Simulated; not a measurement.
Relaxation of C2H3NO (7 atoms, charge 0, multiplicity 1), to a largest force component of 0.02 eV/Å in at most 50 steps.

Level of theory: RKS B3LYP/cc-pVDZ.

```xyz
7
Properties=species:S:1:pos:R:3
O -0.455 1.059 -0.811
C -0.199 0.226 0.262
C 0.888 -0.726 0.171
N -0.248 -1.251 0.059
H -1.387 1.004 -1.056
H -0.533 0.600 1.227
H 1.933 -0.913 0.147
```

Problem. Where does it end, and by what steps?

Solution. The run converged. After 8 steps the energy has fallen by 0.069 eV; H5 moved furthest, 0.17 Å.

| step | energy less start (eV) | largest force component (eV/Å) | accepted |
| --- | --- | --- | --- |
| 0 | 0.0000 | 1.180 | yes |
| 1 | -0.0416 | 0.681 | yes |
| 2 | -0.0612 | 0.187 | yes |
| 3 | -0.0656 | 0.168 | yes |
| 4 | -0.0680 | 0.168 | yes |
| 5 | -0.0663 | 0.344 | no |
| 6 | -0.0690 | 0.026 | yes |
| 7 | -0.0692 | 0.025 | yes |
| 8 | -0.0693 | 0.013 | yes |

```xyz
7
Properties=species:S:1:pos:R:3
O -0.459 0.993 -0.893
C -0.199 0.219 0.228
C 0.903 -0.706 0.187
N -0.206 -1.307 0.075
H -1.418 1.131 -0.945
H -0.592 0.608 1.177
H 1.971 -0.939 0.172
```

Run time: 21 s on 1 thread of Arm Neoverse V1, on a shared host, peak memory 0.14 GiB.
